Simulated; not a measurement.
**Al2H2 (triplet): inputs that go wrong**

2 inputs are run for Al2H2 (triplet) as typed; the log has to tell whether the result can be used and what must change.

Program: an electronic-structure code, Gaussian basis. Level of theory: the settings change from run to run. These are calculated values, not measurements.

15 further runs of the same task are left out: 1 for a known fault of the program, 4 that didn't finish, 10 set aside as unsound or not needed.

## (1) What is computed

The geometry is a PBE0/def2-TZVP stationary point (not a proven minimum) of the parent state, kept for this charge and spin.

4 atoms, charge 0, spin multiplicity 3.

Atoms are counted from 1 here; the program's logs count them from 0.

Bond lengths: Al1–Al2 2.635 Å, Al1–H3 1.622 Å, Al2–H4 1.622 Å. Angles: Al2–Al1–H3 120.2°, Al1–Al2–H4 120.2°.

## (2) Input 1

in.yaml reads:

```yaml
crystal:
  periodic: [false, false, false]
  atoms:
    - {symbol: Al, position_ang: [0.000000, -0.153504, 1.308389]}
    - {symbol: Al, position_ang: [0.000000, 0.153504, -1.308389]}
    - {symbol: H, position_ang: [0.000000, 1.143898, 2.282516]}
    - {symbol: H, position_ang: [0.000000, -1.143898, -2.282516]}
basis:
  gaussian: {orbitals: 6-31G}
magnetization: {spin_polarized: false, initial_magnetization: 2}
correlation: {active_space: {window: {electrons: 4, orbitals: 4}, states: [{multiplicity: 3, weights: [-1, 1]}]}}
scf: {lower_state_search: off}
```

The run is started by

```
> dft run in.yaml --threads 1 --pin off --events-out ev --progress --plain --max-ram 2393MiB
```

What it wrote:

```text
Error: set 0 asks for 2 states and needs as many positive weights; it has [-1.0, 1.0]
```

Wall time 0.03 s (1 thread of Arm Neoverse V2, shared host).

Diagnosis: The run was refused. The list of states asked for (weights, spin or count) can't be met. Cure: mend what the message names.

## (3) Input 2

in.yaml reads:

```yaml
crystal:
  periodic: [false, false, false]
  atoms:
    - {symbol: Al, position_ang: [0.000000, -0.153504, 1.308389]}
    - {symbol: Al, position_ang: [0.000000, 0.153504, -1.308389]}
    - {symbol: H, position_ang: [0.000000, 1.143898, 2.282516]}
    - {symbol: H, position_ang: [0.000000, -1.143898, -2.282516]}
basis:
  gaussian: {orbitals: 6-31G}
magnetization: {spin_polarized: false, initial_magnetization: 2}
hamiltonian: {xc: pbe0}
correlation: {method: fic_mrcisd_q, electrons: all, active_space: {window: {electrons: 4, orbitals: 4}}}
```

Same command.

What it wrote:

```text
Error: invalid value for `correlation.active_space`: it starts from restricted Hartree–Fock orbitals; set hamiltonian.xc: hf without magnetization.spin_polarized
```

Run time: 0.03 s. Hardware: 1 thread of Arm Neoverse V2, shared host.

**Diagnosis.** The run was refused. An active space is asked on a functional's orbitals. To mend it, start from Hartree-Fock.

## (4) How the runs ended

```tsv
input	level	ended	cause	time
1	CASSCF(4,4)/6-31G	refused	the list of states asked for (weights, spin or count) can't be met	0.03 s
2	MRCISD+Q(4,4)/6-31G	refused	an active space is asked on a functional's orbitals	0.03 s
```

2 refused.
